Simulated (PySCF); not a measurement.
Several molecules and their computed UV-vis stick spectra, shuffled. Theory: TDDFT B3LYP/def2-SVPD, vertical, gas phase, core orbitals frozen in the response in PySCF. Geometries: GFN2-xTB; one conformer of each isolated species. Triplets are in the Tamm–Dancoff approximation. Ions are computed without counter-ions or solvent.

A. `O=c1cc1`
B. `C[C@@H](C#N)c1nccs1`
C. `C#CC1=NC(C#N)=CN=C1`
D. `C#CCSC1=C[C+]1OC`
E. `NC(=S)c1cccnc1`

Lowest singlet levels (six at most, fewer where fewer were computed) with oscillator strengths:

1. 324 nm (f 0.003); 307 nm (f 0.000); 277 nm (f 0.138); 256 nm (f 0.000); 246 nm (f 0.250); 242 nm (f 0.000); T1 3.21 eV
2. 235 nm (f 0.001); 231 nm (f 0.102); 212 nm (f 0.001); 198 nm (f 0.046); 189 nm (f 0.001); 182 nm (f 0.035); T1 3.74 eV
3. 454 nm (f 0.003); 311 nm (f 0.029); 302 nm (f 0.086); 296 nm (f 0.035); 267 nm (f 0.016); 254 nm (f 0.002); T1 2.43 eV
4. 310 nm (f 0.000); 221 nm (f 0.000); 196 nm (f 0.004); 190 nm (f 0.051); 177 nm (f 0.023); 175 nm (f 0.007); T1 3.60 eV
5. 276 nm (f 0.001); 274 nm (f 0.025); 231 nm (f 0.000); 227 nm (f 0.004); 226 nm (f 0.001); 216 nm (f 0.296); T1 4.02 eV

Question: Which spectrum belongs to which structure?

Answer: 1 = C, 2 = B, 3 = E, 4 = A, 5 = D.
- A: S1 at 4.00 eV, HOMO→LUMO (100%); Löwdin shares by element: HOMO oxygen 54%, carbon 41%; LUMO carbon 87%, hydrogen 6% or more; HOMO -6.86 and LUMO -1.57 eV; point group C2v, 2 of its 6 listed states under f = 0.0005.
- B: S1 at 5.28 eV, HOMO-1→LUMO (99%); Löwdin shares by element: HOMO carbon 68% or more, sulfur 14% (atoms not listed hold the other 19%); LUMO carbon 40% or more, sulfur 22%, nitrogen 15% or more (atoms not listed hold the other 23%); HOMO -7.31 and LUMO -1.49 eV.
- C: S1 at 3.82 eV, HOMO-1→LUMO (99%); Löwdin shares by element: HOMO carbon 64% or more (atoms not listed hold the other 36%); LUMO nitrogen 44% or more, carbon 25% or more (atoms not listed hold the other 32%); HOMO -7.89 and LUMO -2.86 eV; point group Cs, 3 of its 6 listed states under f = 0.0005.
- D: S1 at 4.48 eV, HOMO→LUMO (90%), HOMO-1→LUMO (9%); Löwdin shares by element: HOMO carbon 89% or more; LUMO carbon 72% or more, sulfur 19%; HOMO -11.35 and LUMO -6.17 eV.
- E: S1 at 2.73 eV, HOMO→LUMO (97%); Löwdin shares by element: HOMO sulfur 75%, carbon 11% or more; LUMO carbon 42% or more, sulfur 20% (atoms not listed hold the other 39%); HOMO -6.11 and LUMO -2.28 eV.

Time and hardware: 5 timed runs behind this (TDDFT B3LYP/def2-SVPD; inputs of 6 to 16 atoms) took 2.8 to 71 s of wall time each (median 53 s), on one thread of various Arm Neoverse processors (where recorded). Some hosts were shared, so the times are rough.
